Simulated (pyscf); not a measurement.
cyclic H₄O₂Si₂ (SMILES O1[SiH2]O[SiH2]1) + difluorocarbene (F–C:–F) [singlet] → cyclic H₃FO₂Si₂ (SMILES F[SiH]1O[SiH2]O1) + :HC–F [singlet], a four-centre exchange (singlet surface; H–Si, C–F broken, F–Si, C–H formed). Single points on ωB97X-D3(BJ)/def2-SVP structures (PySCF, gas phase). Energies in kcal/mol from the separated reactants.

AM1 to PM7: differences of heats of formation from MOPAC, which are fitted to 298 K values and so differ in kind from electronic energies by zero-point and thermal terms. 

Task: In single points PM7 puts the saddle at 40.2 kcal/mol and the reaction energy at +0.8 kcal/mol. Should these be trusted to within a few kcal/mol? Compare with ωB97M-D3(BJ)/def2-TZVP.

Result: ωB97M-D3(BJ)/def2-TZVP gives ΔE‡ = 21.8 kcal/mol and ΔE = -18.1 kcal/mol. PM7 lies 18.4 kcal/mol over it in the barrier and 18.9 kcal/mol over it in the reaction energy, so on this step it does not hold to within 3.0 kcal/mol. ωB97M-D3(BJ)/def2-TZVP has limits of its own. On the reactant side the descent ends in a loose complex of the two molecules (not fully relaxed), 1.2 kcal/mol under the separated species and 22.7 kcal/mol under the saddle at ωB97X-D3(BJ)/def2-TZVP. On the product side the descent ends in a loose complex of the two molecules (not fully relaxed), 2.8 kcal/mol under the separated species and 41.9 kcal/mol under the saddle at ωB97X-D3(BJ)/def2-TZVP. Both rings are closed by Si–O bonds; their two silicon atoms sit close together across the ring. This is the saddle that the search found; another between the same sides may lie lower. The restricted singlet of the product :HC–F is unstable towards spin polarisation, so the reaction energy is less safe; those of the saddle and the reactants are stable.
